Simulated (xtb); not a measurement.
**GFN2-xTB run of [C5H7]+ (SMILES C#C[C+](C)C)**

What is the vertical singlet–triplet gap of [C5H7]+ at GFN2-xTB? 

The calculation is run with xtb 6.7.1.

1 further run of the same task is left out (set aside as unsound or not needed).

## 1. Starting point

[C5H7]+: 12 atoms, total charge +1, spin state singlet. As SMILES, `C#C[C+](C)C`. Geometry: relaxed at GFN2-xTB.

Bond lengths: C1–C2 1.211 Å, C2–C3 1.385 Å, C3–C4 1.451 Å, C3–C5 1.449 Å, C1–H6 1.056 Å, C4–H7 1.087 Å, C4–H8 1.096 Å, C4–H9 1.097 Å, C5–H10 1.097 Å, C5–H11 1.097 Å, C5–H12 1.087 Å. Some angles: C1–C2–C3 178.6°, C2–C3–C4 119.1°, C2–C3–C5 119.1°, C4–C3–C5 121.8°, C2–C1–H6 179.3°, C3–C4–H7 113.1°, C3–C4–H8 110.2°, C3–C4–H9 110.0°, C3–C5–H10 109.6°, C3–C5–H11 109.5°.

## 2. Energy and forces at GFN2-xTB

Input file input.inp:

```
$chrg 1
$spin 0
$end
```

Input file start.xyz:

```xyz
12

C     -0.83007000     2.37666000     0.21327000
C     -0.44404000     1.23307000     0.11239000
C      0.02680000    -0.06373000    -0.01381000
C     -0.53215000    -1.10205000     0.83176000
C      1.06395000    -0.34647000    -0.98546000
H     -1.17962000     3.36964000     0.30035000
H     -0.09988000    -2.08196000     0.64517000
H     -1.62147000    -1.13935000     0.71398000
H     -0.40966000    -0.83172000     1.88746000
H      1.91765000    -0.81991000    -0.48572000
H      0.71553000    -1.12237000    -1.67803000
H      1.39298000     0.52819000    -1.54137000
```

On the command line:

```
$ xtb --grad --input input.inp -- start.xyz > start.out
```

Standard output, cut to the lines that bear on the results:

```text
* xtb version 6.7.1
[...]
          :  # basis functions                  27          :
[...]
          :  # electrons                        26          :
[...]
          :  Hamiltonian                  GFN2-xTB          :
[...]
          :  net charge                          1          :
          :  unpaired electrons                  0          :
[...]
   *** convergence criteria satisfied after 11 iterations ***
[...]
         ::                     SUMMARY                     ::
         :::::::::::::::::::::::::::::::::::::::::::::::::::::
         :: total energy             -13.725256407643 Eh    ::
         :: gradient norm              0.000899207154 Eh/a0 ::
         :: HOMO-LUMO gap              2.636245983408 eV    ::
         ::.................................................::
         :: SCC energy               -14.030012087608 Eh    ::
         :: -> isotropic ES            0.098675416102 Eh    ::
         :: -> anisotropic ES         -0.022011022151 Eh    ::
         :: -> anisotropic XC          0.019934380000 Eh    ::
         :: -> dispersion             -0.004996607209 Eh    ::
         :: repulsion energy           0.304755679965 Eh    ::
         :: add. restraining           0.000000000000 Eh    ::
         :: total charge               1.000000000000 e     ::
         :::::::::::::::::::::::::::::::::::::::::::::::::::::
[...]
        13        2.0000           -0.6362321             -17.3128 (HOMO)
        14                         -0.5393519             -14.6765 (LUMO)
[...]
     #   Z          covCN         q      C6AA      α(0)
     1   6 C        1.909     0.016    30.693     8.947
     2   6 C        1.979     0.029    30.308     8.891
     3   6 C        2.939     0.162    24.501     8.118
     4   6 C        3.763    -0.140    23.232     6.871
     5   6 C        3.763    -0.137    23.186     6.864
     6   1 H        0.928     0.182     1.195     1.710
     7   1 H        0.925     0.118     1.633     1.999
     8   1 H        0.924     0.161     1.323     1.799
     9   1 H        0.924     0.162     1.314     1.793
    10   1 H        0.924     0.164     1.299     1.783
    11   1 H        0.924     0.166     1.292     1.777
    12   1 H        0.925     0.118     1.630     1.997
[...]
     #   Z sym  total        # sym  WBO       # sym  WBO       # sym  WBO
 ---------------------------------------------------------------------------
     1   6 C    3.892 --     2 C    2.660     6 H    0.945     3 C    0.104
     2   6 C    3.985 --     1 C    2.660     3 C    1.263
     3   6 C    3.887 --     2 C    1.263     5 C    1.165     4 C    1.159
                             1 C    0.104
     4   6 C    3.978 --     3 C    1.159     7 H    0.969     8 H    0.877
                             9 H    0.874
     5   6 C    3.978 --     3 C    1.165    12 H    0.971    10 H    0.872
                            11 H    0.869
     6   1 H    0.967 --     1 C    0.945
     7   1 H    0.986 --     4 C    0.969
     8   1 H    0.974 --     4 C    0.877
     9   1 H    0.974 --     4 C    0.874
    10   1 H    0.973 --     5 C    0.872
[...]
molecular dipole:
                 x           y           z       tot (Debye)
 q only:       -0.092       0.108       0.066
   full:       -0.125       0.148       0.090       0.541
molecular quadrupole (traceless):
[...]
          | TOTAL ENERGY              -13.725256407643 Eh   |
          | GRADIENT NORM               0.000899207154 Eh/α |
          | HOMO-LUMO GAP               2.636245983408 eV   |
           -------------------------------------------------
[...]
```

Standard error:

```text
normal termination of xtb
```

Wall time 0.03 s (1 thread of Intel Xeon Platinum 8488C (Sapphire Rapids), shared host).

## 3. The triplet at the same level

Input file input.xyz:

```xyz
12
start
C     -0.83007     2.37666     0.21327
C     -0.44404     1.23307     0.11239
C      0.02680    -0.06373    -0.01381
C     -0.53215    -1.10205     0.83176
C      1.06395    -0.34647    -0.98546
H     -1.17962     3.36964     0.30035
H     -0.09988    -2.08196     0.64517
H     -1.62147    -1.13935     0.71398
H     -0.40966    -0.83172     1.88746
H      1.91765    -0.81991    -0.48572
H      0.71553    -1.12237    -1.67803
H      1.39298     0.52819    -1.54137
```

On the command line:

```
$ xtb input.xyz --gfn 2 --chrg 1 --uhf 2 --json --grad > input.out 2> xtb.err
```

Standard output, cut to the lines that bear on the results:

```text
* xtb version 6.7.1
[...]
          :  # basis functions                  27          :
[...]
          :  # electrons                        26          :
[...]
          :  Hamiltonian                  GFN2-xTB          :
[...]
          :  net charge                          1          :
          :  unpaired electrons                  2          :
[...]
   *** convergence criteria satisfied after 18 iterations ***
[...]
         ::                     SUMMARY                     ::
         :::::::::::::::::::::::::::::::::::::::::::::::::::::
         :: total energy             -13.612576816821 Eh    ::
         :: gradient norm              0.140293017784 Eh/a0 ::
         :: HOMO-LUMO gap              3.353617464593 eV    ::
         ::.................................................::
         :: SCC energy               -13.917332496786 Eh    ::
         :: -> isotropic ES            0.096474778968 Eh    ::
         :: -> anisotropic ES         -0.019495773269 Eh    ::
         :: -> anisotropic XC          0.018604815215 Eh    ::
         :: -> dispersion             -0.005024191176 Eh    ::
         :: repulsion energy           0.304755679965 Eh    ::
         :: add. restraining           0.000000000000 Eh    ::
         :: total charge               1.000000000000 e     ::
         :::::::::::::::::::::::::::::::::::::::::::::::::::::
[...]
        14        1.0000           -0.5290837             -14.3971 (HOMO)
        15                         -0.4058405             -11.0435 (LUMO)
[...]
molecular dipole:
                 x           y           z       tot (Debye)
 q only:       -0.171       0.419       0.061
   full:       -0.209       0.513       0.073       1.420
molecular quadrupole (traceless):
[...]
          | TOTAL ENERGY              -13.612576816821 Eh   |
          | GRADIENT NORM               0.140293017784 Eh/α |
          | HOMO-LUMO GAP               3.353617464593 eV   |
           -------------------------------------------------
[...]
```

Standard error:

```text
normal termination of xtb
```

Wall time 0.03 s (1 thread of Intel Xeon Platinum 8488C (Sapphire Rapids), shared host).

## 4. What came out

At GFN2-xTB:

```
                                        quantity          value
                           singlet: total energy   -13.72526 Eh
                            singlet: HOMO energy      -17.31 eV
                            singlet: LUMO energy      -14.68 eV
                          singlet: HOMO–LUMO gap        2.64 eV
                      singlet: dispersion energy  -13.12 kJ/mol
               singlet: largest force on an atom     0.031 eV/Å
         singlet: mean polarisability (D4 model)     52.5 bohr³
                           triplet: total energy   -13.61258 Eh
            triplet: HOMO energy (partly filled)      -14.40 eV
                            triplet: LUMO energy      -11.04 eV
                      triplet: dispersion energy  -13.19 kJ/mol
               triplet: largest force on an atom     4.652 eV/Å
         triplet: mean polarisability (D4 model)     52.6 bohr³
vertical energy of the triplet above the singlet       3.066 eV
```

**Reading.** The method runs without spin polarisation, so open shells lack the exchange term that lowers high spin: such gaps come out too high and can have the wrong sign. At this shape the triplet lies 3.07 eV (296 kJ/mol) above the singlet. Mulliken charges (triplet) run from -0.10 on C4 to +0.19 on H6.
